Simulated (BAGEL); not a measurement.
# BH3SO (SMILES OBS): HF/6-31G(d) (density fitting with qzvpp-jkfit, spherical functions)

Aim: the vertical singlet–triplet gap of BH3SO at HF/6-31G* (density fitting with qzvpp-jkfit, spherical functions), from 2 runs. 

Program for the calculation: BAGEL 1.2.2.

### 1 The structure to begin with

The species is BH3SO (6 atoms), meant as a singlet with charge 0. SMILES: `OBS`. Geometry: relaxed at PBE0-D4/def2-TZVP. This is one conformer, not always the lowest.

Bond lengths: O1–B2 1.351 Å, B2–S3 1.813 Å, O1–H4 0.961 Å, B2–H5 1.193 Å, S3–H6 1.340 Å. Angles: O1–B2–S3 121.4°, O1–B2–H5 118.0°, S3–B2–H5 120.6°, B2–O1–H4 115.3°, B2–S3–H6 96.0°.

### 2 A single-point energy at HF/6-31G(d) (density fitting with qzvpp-jkfit, spherical functions)

Input file job.json:

```json
{ "bagel": [

{
  "title": "molecule",
  "basis": "6-31gs.json",
  "df_basis": "qzvpp-jkfit",
  "angstrom": "true",
  "geometry": [
    { "atom": "O", "xyz": [      -1.104400,      -0.090400,      -1.001800 ] },
    { "atom": "B", "xyz": [       0.054600,       0.169700,      -0.358100 ] },
    { "atom": "S", "xyz": [       0.336900,      -0.392500,       1.342100 ] },
    { "atom": "H", "xyz": [      -1.753100,      -0.587100,      -0.495400 ] },
    { "atom": "H", "xyz": [       0.894300,       0.783600,      -0.941900 ] },
    { "atom": "H", "xyz": [       1.571700,       0.116600,       1.455100 ] }
  ]
},

{ "title": "hf" },

{ "title": "print", "file": "orbitals.molden", "orbitals": "true" }

]}
```

The basis set 6-31G* is read from a file made from the Basis Set Exchange's data (not shown).

Command:

```
BAGEL_NUM_THREADS=1 BAGEL job.json > job.out
```

What it wrote:

```text
* using 1 threads per process

  ===============================================================
  ===============================================================

  *** Geometry ***

  { "atom" : "O", "xyz" : [     -2.087014,     -0.170831,     -1.893128 ] },
  { "atom" : "B", "xyz" : [      0.103179,      0.320687,     -0.676711 ] },
  { "atom" : "S", "xyz" : [      0.636649,     -0.741718,      2.536201 ] },
  { "atom" : "H", "xyz" : [     -3.312879,     -1.109458,     -0.936170 ] },
  { "atom" : "H", "xyz" : [      1.689982,      1.480789,     -1.779933 ] },
  { "atom" : "H", "xyz" : [      2.970083,      0.220342,      2.749740 ] },

  Number of auxiliary basis functions:      334

  Since a DF basis is specified, we compute 2- and 3-index integrals:
    o Being stored without compression. Storage requirement is 0.007 GB

  Number of basis functions:       52
  Number of electrons      :       32

    * METHOD: MOLECULE                             0.09

  *** RHF ***

  === Nuclear Repulsion ===
    88.7688684799

      * DIIS with orbital gradients will be used.

  === RHF iteration (6-31gs.json) ===
      0       -498.72191624          0.02695198           0.02
      1       -498.82041821          0.01681784           0.01
      2       -498.86996215          0.00215042           0.01
      3       -498.87136070          0.00038420           0.01
      4       -498.87141737          0.00011178           0.01
      5       -498.87142468          0.00003379           0.01
      6       -498.87142550          0.00000935           0.01
      7       -498.87142557          0.00000275           0.01
      8       -498.87142557          0.00000106           0.01
      9       -498.87142557          0.00000028           0.01
     10       -498.87142557          0.00000009           0.01
     11       -498.87142557          0.00000003           0.01
     12       -498.87142557          0.00000001           0.01
    * SCF iteration converged.

    * Permanent dipole moment:
           (   -0.004045,     0.069474,    -0.176169) a.u.

    * METHOD: HF                                   0.27

    * METHOD: PRINT                                0.01

  ===============================================================
```

Wall time 0.52 s (1 thread of Arm Neoverse V1, shared host).

### 3 The triplet

Input file input.json:

```json
{ "bagel" : [

{
  "title" : "molecule",
  "basis" : "6-31gs.json",
  "df_basis" : "qzvpp-jkfit",
  "angstrom" : "true",
  "geometry" : [
    { "atom" : "O", "xyz" : [      -1.104400,      -0.090400,      -1.001800 ] },
    { "atom" : "B", "xyz" : [       0.054600,       0.169700,      -0.358100 ] },
    { "atom" : "S", "xyz" : [       0.336900,      -0.392500,       1.342100 ] },
    { "atom" : "H", "xyz" : [      -1.753100,      -0.587100,      -0.495400 ] },
    { "atom" : "H", "xyz" : [       0.894300,       0.783600,      -0.941900 ] },
    { "atom" : "H", "xyz" : [       1.571700,       0.116600,       1.455100 ] }
  ]
},

{
  "title" : "uhf",
  "nopen" : 2
},

{
  "title" : "print",
  "file" : "orbitals.molden",
  "orbitals" : "true"
}

]}
```

The basis set 6-31G* is read from a file made from the Basis Set Exchange's data (not shown).

Command:

```
BAGEL_NUM_THREADS=1 BAGEL input.json > input.out
```

What it wrote:

```text
* using 1 threads per process

  ===============================================================
  ===============================================================

  *** Geometry ***

  { "atom" : "O", "xyz" : [     -2.087014,     -0.170831,     -1.893128 ] },
  { "atom" : "B", "xyz" : [      0.103179,      0.320687,     -0.676711 ] },
  { "atom" : "S", "xyz" : [      0.636649,     -0.741718,      2.536201 ] },
  { "atom" : "H", "xyz" : [     -3.312879,     -1.109458,     -0.936170 ] },
  { "atom" : "H", "xyz" : [      1.689982,      1.480789,     -1.779933 ] },
  { "atom" : "H", "xyz" : [      2.970083,      0.220342,      2.749740 ] },

  Number of auxiliary basis functions:      334

  Since a DF basis is specified, we compute 2- and 3-index integrals:
    o Being stored without compression. Storage requirement is 0.007 GB

  Number of basis functions:       52
  Number of electrons      :       32

    * METHOD: MOLECULE                             0.09

  *** Open-shell HF ***

  === Nuclear Repulsion ===
    88.7688684799

      * DIIS with orbital gradients will be used.

  === UHF iteration (6-31gs.json) ===
      0       -498.42925240          0.06176062           0.03
      1       -498.56271351          0.04004622           0.03
      2       -498.61149035          0.02725837           0.03
      3       -498.64609957          0.00187808           0.03
      4       -498.64689787          0.00070431           0.03
      5       -498.64704455          0.00031358           0.03
      6       -498.64710242          0.00012859           0.03
      7       -498.64711248          0.00003920           0.03
      8       -498.64711371          0.00001252           0.03
      9       -498.64711388          0.00000333           0.03
     10       -498.64711391          0.00000145           0.03
     11       -498.64711391          0.00000052           0.03
     12       -498.64711392          0.00000025           0.03
     13       -498.64711392          0.00000014           0.03
     14       -498.64711392          0.00000007           0.03
     15       -498.64711392          0.00000004           0.03
     16       -498.64711392          0.00000003           0.03
     17       -498.64711392          0.00000003           0.03
     18       -498.64711392          0.00000002           0.03
     19       -498.64711392          0.00000001           0.03
    * SCF iteration converged.

    * S^2 (UHF) is 2.0227

    * Permanent dipole moment:
           (   -0.426492,     0.651829,    -2.081170) a.u.

    * METHOD: UHF                                  0.67

    * METHOD: PRINT                                0.01

  ===============================================================
```

It took 0.93 s on 1 thread of Arm Neoverse V1, shared host.

### 4 Outcome

At HF/6-31G* (density fitting with qzvpp-jkfit, spherical functions):

| quantity | value |
| --- | --- |
| singlet: total energy | -498.87143 Eh |
| singlet: dipole moment | 0.48 D |
| singlet: HOMO energy | -10.67 eV |
| singlet: LUMO energy | 4.21 eV |
| singlet: HOMO–LUMO gap | 14.88 eV |
| triplet: total energy | -498.64711 Eh |
| triplet: dipole moment | 5.65 D |
| triplet: ⟨S²⟩ | 2.023 |
| vertical energy of the triplet above the singlet | 6.104 eV |

In words: At this shape the triplet lies 6.10 eV (141 kcal/mol) above the singlet.
